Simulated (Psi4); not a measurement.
# CH2FO (SMILES [O]CF): U-wB97M-V/6-31+G(d,p) (spherical functions, sweep point 5)

What is the energy change on altering one bond length of CH2FO at U-wB97M-V/6-31+G** (spherical functions, sweep point 5)? 

The calculation is run with Psi4 1.11.

## Step 1: The structure to begin with

CH2FO: 5 atoms, total charge 0, spin state doublet. As SMILES, `[O]CF`. Geometry: relaxed at PBE0-D4/def2-TZVP.

Bond lengths: O1–C2 1.303 Å, C2–F3 1.376 Å, C2–H4 1.109 Å, C2–H5 1.109 Å. Angles: O1–C2–F3 115.4°, O1–C2–H4 109.4°, O1–C2–H5 109.4°, F3–C2–H4 107.5°, F3–C2–H5 107.5°, H4–C2–H5 107.3°.

## Step 2: The energy at U-wB97M-V/6-31+G(d,p) (spherical functions, sweep point 5)

ch2fo.inp

```
memory 1600 mb

molecule {
  0 2
  O     -1.122700     0.202700     0.610000
  C     -0.009600    -0.012300    -0.033000
  F      1.105500    -0.174700     0.757200
  H     -0.112900    -0.924800    -0.655200
  H      0.189500     0.835500    -0.720300
  symmetry c1
}

set {
  basis                6-31+G**
  reference            uks
  puream               true
  scf_type             pk
  dft_radial_points    99
  dft_spherical_points 590
  maxiter              150
}

e, wfn = energy("wb97m-v", return_wfn=True)
print_variables()
```

Command:

```bash
psi4 -n 1 ch2fo.inp ch2fo.out
```

ch2fo.out:

```text
[...]
  Running in c1 symmetry.
[...]
  Nuclear repulsion =   72.124732316924849
[...]
  Multiplicity = 2
[...]
  Nalpha       = 13
  Nbeta        = 12
[...]
    Number of basis functions: 64
[...]
   @UKS iter   1:  -214.11420492364229   -4.78923e-01   7.83776e-03 ADIIS/DIIS
[...]
   @UKS iter  10:  -214.24424193180897   -3.87344e-08   6.41423e-07 DIIS
[...]
   @S^2 Observed:                7.541634365E-01
[...]
    Orbital Energies [Eh]
    ---------------------
    Alpha Occupied:
       1A    -24.930574     2A    -19.443898     3A    -10.509606
       4A     -1.361674     5A     -1.215127     6A     -0.812939
       7A     -0.673478     8A     -0.657091     9A     -0.624143
      10A     -0.533845    11A     -0.512544    12A     -0.464634
      13A     -0.441564
    Alpha Virtual:
      14A      0.043502    15A      0.067619    16A      0.067867
      17A      0.070156    18A      0.217416    19A      0.240276
      20A      0.244544    21A      0.258958    22A      0.263330
      23A      0.278178    24A      0.321382    25A      0.332698
[...]
  @UKS Final Energy:  -214.24424193180897
   => Energetics <=
    Nuclear Repulsion Energy =             72.1247323169248489
    One-Electron Energy =                -437.6668411596533588
    Two-Electron Energy =                 169.3669170412726430
    DFT Exchange-Correlation Energy =     -18.1721698693641649
    Empirical Dispersion Energy =           0.0000000000000000
    VV10 Nonlocal Energy =                  0.1031197390110368
    Total Energy =                       -214.2442419318089719
[...]
 Multipole Moments:
 ------------------------------------------------------------------------------------
     Multipole            Electronic (a.u.)      Nuclear  (a.u.)        Total (a.u.)
 ------------------------------------------------------------------------------------
 L = 1.  Multiply by 2.5417464519 to convert [e a0] to [Debye]
 Dipole X            :          1.0351835           -1.0339204            0.0012631
 Dipole Y            :         -0.1220910            0.0880700           -0.0340211
 Dipole Z            :          1.5128972           -2.4280916           -0.9151944
 Magnitude           :                                                    0.9158274
[...]
```

It took 55 s on 1 thread of AMD EPYC 9R14 (Zen 4), shared host; peak memory 0.91 GiB.

## Step 3: The distorted shape at the same level

ch2fo.inp

```
memory 1.6 GB

molecule molecule1 {
  0 2
  O     -1.345325     0.245701     0.738603
  C     -0.009600    -0.012300    -0.033000
  F      1.105500    -0.174700     0.757200
  H     -0.112900    -0.924800    -0.655200
  H      0.189500     0.835500    -0.720300
  symmetry c1
}

set basis 6-31+G**
set reference uks
set puream true
set scf_type pk
set dft_radial_points 99
set dft_spherical_points 590
set maxiter 150

energy('wb97m-v')
```

Command:

```bash
psi4 -i ch2fo.inp -o ch2fo.out -n 1
```

ch2fo.out:

```text
[...]
  Running in c1 symmetry.
[...]
  Nuclear repulsion =   66.934803206343460
[...]
  Multiplicity = 2
[...]
  Nalpha       = 13
  Nbeta        = 12
[...]
    Number of basis functions: 64
[...]
   @UKS iter   1:  -214.08223056833819   -7.89591e-01   7.35629e-03 DIIS/ADIIS
[...]
   @UKS iter  10:  -214.21576175255589   -5.06483e-08   7.21132e-07 DIIS
[...]
   @S^2 Observed:                7.545827368E-01
[...]
    Orbital Energies [Eh]
    ---------------------
    Alpha Occupied:
       1A    -24.949703     2A    -19.453756     3A    -10.522508
       4A     -1.370014     5A     -1.136408     6A     -0.827212
       7A     -0.646871     8A     -0.645001     9A     -0.607456
      10A     -0.532340    11A     -0.503501    12A     -0.465273
      13A     -0.460627
    Alpha Virtual:
      14A      0.043635    15A      0.063119    16A      0.066649
      17A      0.070789    18A      0.173528    19A      0.222492
      20A      0.232777    21A      0.240242    22A      0.255170
      23A      0.264612    24A      0.269622    25A      0.331142
[...]
  @UKS Final Energy:  -214.21576175255589
   => Energetics <=
    Nuclear Repulsion Energy =             66.9348032063434601
    One-Electron Energy =                -427.4242803048385895
    Two-Electron Energy =                 164.2469436761959400
    DFT Exchange-Correlation Energy =     -18.0767683932518821
    Empirical Dispersion Energy =           0.0000000000000000
    VV10 Nonlocal Energy =                  0.1035400629951632
    Total Energy =                       -214.2157617525558919
[...]
 Multipole Moments:
 ------------------------------------------------------------------------------------
     Multipole            Electronic (a.u.)      Nuclear  (a.u.)        Total (a.u.)
 ------------------------------------------------------------------------------------
 L = 1.  Multiply by 2.5417464519 to convert [e a0] to [Debye]
 Dipole X            :          1.1376012           -0.9669544            0.1706468
 Dipole Y            :         -0.1375988            0.0751352           -0.0624636
 Dipole Z            :          1.5697885           -2.4667757           -0.8969871
 Magnitude           :                                                    0.9152092
[...]
```

Run time: 55 s. Hardware: 1 thread of AMD EPYC 9R14 (Zen 4), shared host; peak memory 0.89 GiB.

## Step 4: Results

Level: U-wB97M-V/6-31+G** (spherical functions, sweep point 5).

| quantity | value |
| --- | --- |
| first shape: total energy | -214.24424 Eh |
| first shape: dipole moment | 2.33 D |
| first shape: HOMO energy (highest over α and β) | -11.93 eV |
| first shape: LUMO energy (lowest over α and β) | -2.28 eV |
| first shape: ⟨S²⟩ | 0.754 |
| distorted shape: total energy | -214.21576 Eh |
| distorted shape: dipole moment | 2.33 D |
| distorted shape: HOMO energy (highest over α and β) | -11.67 eV |
| distorted shape: LUMO energy (lowest over α and β) | -1.99 eV |
| distorted shape: ⟨S²⟩ | 0.755 |
| energy change with the O1–C2 bond stretched from 1.303 to 1.564 Å | 0.775 eV |

In words: With the O1–C2 bond stretched from 1.303 to 1.564 Å the energy rises by 0.77 eV (17.9 kcal/mol). The first shape isn't relaxed at this level, so the change isn't measured from a minimum.
